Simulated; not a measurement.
Gas-phase electronic energies from the program, PBE0-D4/def2-TZVP geometries. CCSD(T)/CBS adds triple-zeta CCSD(T) − MP2 to the extrapolated MP2 energy (def2 sets, frozen cores). This one scheme is used for every species. DFT in def2-TZVPP. B3LYP here is the variant with VWN-RPA as its local correlation; programs differ in this. Triplets are unrestricted, without spin–orbit coupling.

Reaction (formal loss of a carbene): `CC#CCC` → `CC#CC` + `[CH2]` (triplet)

```
             level  ΔE (eV)
          B3LYP-D4     4.41
          BHLYP-D4     4.30
            r2SCAN     4.23
SCS-MP2/def2-QZVPP     4.62
```

What does CCSD(T)/CBS give? (Estimate.)

The program gave: +4.50 eV. The listed levels differ from it by -0.09, -0.20, -0.27, 0.12 eV.

What do rigid-rotor, harmonic-oscillator terms from PBE0-D4/def2-TZVP frequencies (298.15 K, 1 bar) make of the CCSD(T)/CBS value? (Best estimate.)

The program gave: ΔZPE = -0.32 eV, ΔH = +4.26 eV, ΔS = 148 J/(mol·K), ΔG = +3.80 eV. Open shells count their whole term as degenerate. Modes under 50 cm⁻¹ make the entropy rough.

Largest T1 diagnostic among the species: 0.011.

In def2-TZVPP, CCSD(T) changes the Hartree–Fock value by +1.40 eV (the triples alone add +0.11 eV) and MP2 changes it by +1.54 eV. Leaving LDA and LC-ωPBE aside and taking each functional with its dispersion term where it has one, the values, not all of them listed here, spread over 0.39 eV, from r2SCAN0-D4 to ωB97X-V. LDA lies +0.75 eV from PBE without D4.

CCSD(T)/CBS has its own doubt, a few kJ/mol and more with outer-core shells, so smaller differences from it don't rank the levels.

Wall-clock times of runs on species here (3 to 13 atoms): LC-wPBE/def2-TZVPP single point (2 runs), 0.55 to 2.1 s each; r2SCAN0-D4/def2-TZVPP single point (3 runs), 0.81 to 3.4 s each; PBE0-D4/def2-TZVP relaxation (3 runs), 2.4 to 17 s each; PBE0-D4/def2-TZVP vibrational analysis (3 runs), 1.9 s to 2.7 min each. They ran on 2 to 4 threads of AMD EPYC 7R13 or Intel Xeon Platinum 8488C (where recorded). Some hosts were shared, and the program was a development build.
